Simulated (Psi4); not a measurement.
# B2PLYP/def2-SVPD run of CH3BO (SMILES [H]B([H])([H])<-[C-]#[O+])

What is the vertical electron affinity of CH3BO at B2PLYP/def2-SVPD? 

The calculation is run with Psi4 1.11.

### 1 Starting point

CH3BO has 6 atoms, charge 0, and is taken as a singlet. As SMILES, `[H]B([H])([H])<-[C-]#[O+]`. The shape is that of a GFN2-xTB optimisation.

Bond lengths: B1–C2 1.474 Å, C2–O3 1.142 Å, B1–H4 1.187 Å, B1–H5 1.186 Å, B1–H6 1.187 Å. Angles: B1–C2–O3 178.9°, C2–B1–H4 105.5°, C2–B1–H5 107.4°, C2–B1–H6 105.7°, H4–B1–H5 112.6°, H4–B1–H6 112.5°, H5–B1–H6 112.6°.

### 2 The energy at B2PLYP/def2-SVPD

File input.json:

```json
{
  "schema_name": "qcschema_input",
  "schema_version": 1,
  "molecule": {
    "schema_name": "qcschema_molecule",
    "schema_version": 2,
    "symbols": ["B", "C", "O", "H", "H", "H"],
    "geometry": [-0.02503887, 0.00995886, -0.97530655, 0.02250664, 0.01492884, 1.80945056, 0.0834692, -0.01593039, 3.96683749, 2.12673558, 0.00795575, -1.6104624, -1.11376678, 1.85665592, -1.62951084, -1.09390576, -1.87355007, -1.56100827],
    "molecular_charge": 0,
    "molecular_multiplicity": 1,
    "fix_symmetry": "c1",
    "fix_com": true,
    "fix_orientation": true
  },
  "driver": "energy",
  "model": {
    "method": "b2plyp",
    "basis": "def2-SVPD"
  },
  "keywords": {
    "puream": true,
    "e_convergence": 1e-09,
    "d_convergence": 1e-08,
    "scf_type": "pk",
    "dft_radial_points": 99,
    "dft_spherical_points": 590,
    "num_frozen_docc": 3
  }
}
```

Run with:

```console
$ psi4 --qcschema input.json -n 1 --memory 1600MB
```

stdout:

```text
Psi4 1.11 release

  ==> Input QCSchema <==

--------------------------------------------------------------------------
{'id': None,
 'molecule': {'extras': {},
              'fix_com': True,
              'fix_orientation': True,
              'fix_symmetry': 'c1',
              'geometry': [-0.02503887, 0.00995886, -0.97530655, 0.02250664, 0.01492884, 1.80945056, 0.0834692,
                           -0.01593039, 3.96683749, 2.12673558, 0.00795575, -1.6104624, -1.11376678, 1.85665592,
                           -1.62951084, -1.09390576, -1.87355007, -1.56100827],
              'molecular_charge': 0.0,
              'molecular_multiplicity': 1.0,
              'name': 'BCH3O',
              'provenance': {'creator': 'QCElemental',
                             'routine': 'qcelemental.molparse.from_schema',
                             'version': '0.51.2'},
              'schema_name': 'qcschema_molecule',
              'schema_version': 3,
              'symbols': ['B', 'C', 'O', 'H', 'H', 'H'],
              'validated': True},
 'provenance': {'creator': 'QCElemental', 'routine': 'qcelemental.models.v1.results', 'version': '0.51.2'},
 'schema_name': 'qcschema_atomic_input',
 'schema_version': 2,
 'specification': {'driver': 'energy',
                   'extras': {},
                   'keywords': {'d_convergence': 1e-08,
                                'dft_radial_points': 99,
                                'dft_spherical_points': 590,
                                'e_convergence': 1e-09,
                                'num_frozen_docc': 3,
                                'puream': True,
                                'scf_type': 'pk'},
                   'model': {'basis': 'def2-SVPD', 'method': 'b2plyp'},
                   'program': '',
                   'protocols': {'error_correction': {'default_policy': True, 'policies': None},
                                 'native_files': 'none',
                                 'schema_name': 'qcschema_atomic_protocols',
                                 'stdout': True,
                                 'wavefunction': 'none'},
                   'schema_name': 'qcschema_atomic_specification'}}
--------------------------------------------------------------------------

   => Loading Basis Set <=

    Name: DEF2-SVPD
    Role: ORBITAL
    Keyword: BASIS

         ---------------------------------------------------------
                                   SCF
                              RKS Reference
                        1 Threads,   1525 MiB Core
         ---------------------------------------------------------

  ==> Geometry <==

    Molecular point group: c1
    Full point group: C1

    Geometry (in Bohr), charge = 0, multiplicity = 1:

       Center              X                  Y                   Z               Mass
    ------------   -----------------  -----------------  -----------------  -----------------
         B           -0.025038870000     0.009958860000    -0.975306550000    11.009305360000
         C            0.022506640000     0.014928840000     1.809450560000    12.000000000000
         O            0.083469200000    -0.015930390000     3.966837490000    15.994914619570
         H            2.126735580000     0.007955750000    -1.610462400000     1.007825032230
         H           -1.113766780000     1.856655920000    -1.629510840000     1.007825032230
         H           -1.093905760000    -1.873550070000    -1.561008270000     1.007825032230

  Running in c1 symmetry.

  Rotational constants: A =      4.29056  B =      0.19030  C =      0.19030 [cm^-1]
  Rotational constants: A = 128627.85696  B =   5705.06557  C =   5704.94347 [MHz]
  Nuclear repulsion =   57.076153653543244

  Charge       = 0
  Multiplicity = 1
  Electrons    = 22
  Nalpha       = 11
  Nbeta        = 11

  ==> Algorithm <==

  SCF Algorithm Type is PK.
  DIIS enabled.
  MOM disabled.
  Fractional occupation disabled.
  Guess Type is SAD.
  Energy threshold   = 1.00e-09
  Density threshold  = 1.00e-08
  Integral threshold = 1.00e-12

  ==> Primary Basis <==

  Basis Set: DEF2-SVPD
    Blend: DEF2-SVPD
    Number of shells: 37
    Number of basis functions: 87
    Number of Cartesian functions: 93
    Spherical Harmonics?: true
    Max angular momentum: 2

  ==> DFT Potential <==

   => LibXC <=

    Version 7.1.2

   => Composite Functional: B2PLYP <=

    B2PLYP Double Hybrid Exchange-Correlation Functional

    Deriv               =              1
    GGA                 =           TRUE
    Meta                =          FALSE

    Exchange Hybrid     =           TRUE
    MP2 Hybrid          =           TRUE

   => Exchange Functionals <=

    0.4700     XC_GGA_X_B88

   => Exact (HF) Exchange <=

    0.5300               HF

   => Correlation Functionals <=

    0.7300     XC_GGA_C_LYP

   => MP2 Correlation <=

    0.2700       MP2

   => LibXC Density Thresholds  <==

    XC_GGA_C_LYP:  1.00E-14
    XC_GGA_X_B88:  1.00E-15

   => Molecular Quadrature <=

    Radial Scheme          =       TREUTLER
    Pruning Scheme         =           NONE
    Nuclear Scheme         =       TREUTLER

    Blocking Scheme        =         OCTREE
    BS radius alpha        =              1
    Pruning alpha          =              1
    Radial Points          =             99
    Spherical Points       =            590
    Total Points           =         337583
    Total Blocks           =           2485
    Max Points             =            256
    Max Functions          =             87
    Weights Tolerance      =       1.00E-15

  ==> Integral Setup <==

  Using in-core PK algorithm.
   Calculation information:
      Number of atoms:                   6
      Number of AO shells:              37
      Number of primitives:             61
      Number of atomic orbitals:        93
      Number of basis functions:        87

      Integral cutoff                 1.00e-12
      Number of threads:                 1

  Performing in-core PK
  Using 14657412 doubles for integral storage.
  We computed 245896 shell quartets total.
  Whereas there are 247456 unique shell quartets.

  ==> DiskJK: Disk-Based J/K Matrices <==

    J tasked:                  Yes
    K tasked:                  Yes
    wK tasked:                  No
    Memory [MiB]:              437
    Schwarz Cutoff:          1E-12

  Cached 50.0% of DFT collocation blocks in 0.393 [GiB].

  Minimum eigenvalue in the overlap matrix is 1.7928003105E-04.
  Reciprocal condition number of the overlap matrix is 2.1954600747E-05.
    Using symmetric orthogonalization.

  ==> Pre-Iterations <==

  SCF Guess: Superposition of Atomic Densities via on-the-fly atomic UHF (no occupation information).

   -------------------------
    Irrep   Nso     Nmo
   -------------------------
     A         87      87
   -------------------------
    Total      87      87
   -------------------------

  ==> Iterations <==

                        Total Energy        Delta E     RMS |[F,P]|

   @RKS iter SAD:  -138.90735686367293   -1.38907e+02   0.00000e+00
   @RKS iter   1:  -139.49139186590955   -5.84035e-01   4.78514e-03 DIIS/ADIIS
   @RKS iter   2:  -139.53829042362261   -4.68986e-02   3.73588e-03 DIIS/ADIIS
   @RKS iter   3:  -139.57841104304802   -4.01206e-02   1.26070e-03 DIIS/ADIIS
   @RKS iter   4:  -139.58323775477294   -4.82671e-03   1.34994e-04 DIIS/ADIIS
   @RKS iter   5:  -139.58331592708407   -7.81723e-05   4.69064e-05 DIIS
   @RKS iter   6:  -139.58332859995323   -1.26729e-05   8.14404e-06 DIIS
   @RKS iter   7:  -139.58332896851849   -3.68565e-07   4.82986e-07 DIIS
   @RKS iter   8:  -139.58332897044511   -1.92662e-09   9.12535e-08 DIIS
   @RKS iter   9:  -139.58332897049596   -5.08464e-11   2.31278e-08 DIIS
   @RKS iter  10:  -139.58332897049792   -1.96110e-12   5.74532e-09 DIIS
  Energy and wave function converged.

  ==> Post-Iterations <==

   Electrons on quadrature grid:
      Ntotal   =   21.9999999559 ; deviation = -4.413e-08

    Orbital Energies [Eh]
    ---------------------

    Doubly Occupied:

       1A    -19.879918     2A    -10.818241     3A     -7.067789
       4A     -1.333164     5A     -0.766917     6A     -0.665921
       7A     -0.588783     8A     -0.588571     9A     -0.474859
      10A     -0.400212    11A     -0.399805

    Virtual:

      12A     -0.003389    13A     -0.002465    14A      0.033156
      15A      0.076864    16A      0.111278    17A      0.111310
      18A      0.118368    19A      0.136901    20A      0.137091
      21A      0.178640    22A      0.178836    23A      0.184479
      24A      0.242314    25A      0.242406    26A      0.250617
      27A      0.306103    28A      0.316124    29A      0.316839
      30A      0.324588    31A      0.351405    32A      0.352337
      33A      0.370401    34A      0.375746    35A      0.418544
      36A      0.435695    37A      0.440396    38A      0.467034
      39A      0.467864    40A      0.488024    41A      0.515739
      42A      0.519140    43A      0.571329    44A      0.587878
      45A      0.588809    46A      0.698439    47A      0.704054
      48A      0.706900    49A      0.710271    50A      0.711380
      51A      0.757461    52A      0.860432    53A      0.861128
      54A      0.891782    55A      0.969664    56A      1.034117
      57A      1.034792    58A      1.102089    59A      1.216188
      60A      1.331420    61A      1.331628    62A      1.521564
      63A      1.576424    64A      1.581711    65A      1.670594
      66A      1.673671    67A      1.734179    68A      1.804682
      69A      1.805819    70A      1.867480    71A      1.871196
      72A      1.892003    73A      1.977578    74A      2.128244
      75A      2.192911    76A      2.206369    77A      2.446170
      78A      2.452847    79A      2.744049    80A      2.782667
      81A      2.783476    82A      2.914407    83A      2.918001
      84A      3.032993    85A      3.416391    86A      3.419298
      87A      3.980333

    Final Occupation by Irrep:
              A
    DOCC [    11 ]
    NA   [    11 ]
    NB   [    11 ]

  @RKS Final Energy:  -139.58332897049792

   => Energetics <=

    Nuclear Repulsion Energy =             57.0761536535432441
    One-Electron Energy =                -300.7762504722902577
    Two-Electron Energy =                 113.2506150530152524
    DFT Exchange-Correlation Energy =      -9.1338472047661838
    Empirical Dispersion Energy =           0.0000000000000000
    VV10 Nonlocal Energy =                  0.0000000000000000
    Total Energy =                       -139.5833289704979165

Computation Completed

Properties will be evaluated at   0.000000,   0.000000,   0.000000 [a0]

Properties computed using the SCF density matrix

 Multipole Moments:

 ------------------------------------------------------------------------------------
     Multipole            Electronic (a.u.)      Nuclear  (a.u.)        Total (a.u.)
 ------------------------------------------------------------------------------------

 L = 1.  Multiply by 2.5417464519 to convert [e a0] to [Debye]
 Dipole X            :         -0.5917206            0.5966621            0.0049416
 Dipole Y            :          0.0031272            0.0029858            0.0061130
 Dipole Z            :        -32.4131883           32.9138890            0.5007008
 Magnitude           :                                                    0.5007625

 ------------------------------------------------------------------------------------

	total time  =          7 seconds =       0.12 minutes

   => Loading Basis Set <=

    Name: (DEF2-SVPD AUX)
    Role: RIFIT
    Keyword: DF_BASIS_MP2

	 --------------------------------------------------------
	                          DF-MP2
	      2nd-Order Density-Fitted Moller-Plesset Theory
	              RMP2 Wavefunction,   1 Threads

	 --------------------------------------------------------

   => Auxiliary Basis Set <=

  Basis Set: (DEF2-SVPD AUX)
    Blend: DEF2-SVPD-RI
    Number of shells: 87
    Number of basis functions: 261
    Number of Cartesian functions: 300
    Spherical Harmonics?: true
    Max angular momentum: 3

	 --------------------------------------------------------
	                 NBF =    87, NAUX =   261
	 --------------------------------------------------------
	   CLASS    FOCC     OCC    AOCC    AVIR     VIR    FVIR
	   PAIRS       3      11       8      76      76       0
	 --------------------------------------------------------

	-----------------------------------------------------------
	 ==================> DF-MP2 Energies <====================
	-----------------------------------------------------------
	 Reference Energy          =    -139.5833289704979165 [Eh]
	 Singles Energy            =      -0.0000000000000000 [Eh]
	 Same-Spin Energy          =      -0.1343550638716975 [Eh]
	 Opposite-Spin Energy      =      -0.3996217618091987 [Eh]
	 Correlation Energy        =      -0.5339768256808963 [Eh]
	 Total Energy              =    -140.1173057961788118 [Eh]
	-----------------------------------------------------------
	 ================> DF-SCS-MP2 Energies <==================
	-----------------------------------------------------------
	 SCS Same-Spin Scale       =       0.3333333333333333 [-]
	 SCS Opposite-Spin Scale   =       1.2000000000000000 [-]
	 SCS Same-Spin Energy      =      -0.0447850212905658 [Eh]
	 SCS Opposite-Spin Energy  =      -0.4795461141710384 [Eh]
	 SCS Correlation Energy    =      -0.5243311354616043 [Eh]
	 SCS Total Energy          =    -140.1076601059595248 [Eh]
	-----------------------------------------------------------

    B2PLYP Energy Summary
    ---------------------
    DFT Reference Energy                  =  -139.5833289704979165
    Scaled MP2 Correlation                =    -0.1441737429338420
    @Final double-hybrid DFT total energy =  -139.7275027134317611

	total time  =          0 seconds =       0.00 minutes

    Psi4 run time: 0:00:07.72
```

The result, in JSON:

```text
{
 "driver": "energy",
 "model": {
  "method": "b2plyp",
  "basis": "def2-SVPD"
 },
 "success": true,
 "return_result": -139.72750271343176,
 "properties": {
  "calcinfo_nbasis": 87,
  "calcinfo_nmo": 87,
  "calcinfo_nalpha": 11,
  "calcinfo_nbeta": 11,
  "calcinfo_natom": 6,
  "nuclear_repulsion_energy": 57.076153653543244,
  "return_energy": -139.72750271343176,
  "scf_one_electron_energy": -300.77625047229026,
  "scf_two_electron_energy": 113.25061505301525,
  "scf_xc_energy": -9.133847204766184,
  "scf_dipole_moment": [0.004941559110084981, 0.006113015543220614, 0.5007007668247567],
  "scf_total_energy": -139.58332897049792,
  "scf_iterations": 10
 }
}
```

Run time: 8.7 s. Hardware: 1 thread of AMD EPYC 9R45 (Zen 5), shared host; peak memory 0.73 GiB.

(Continued in part 2 of 2.)
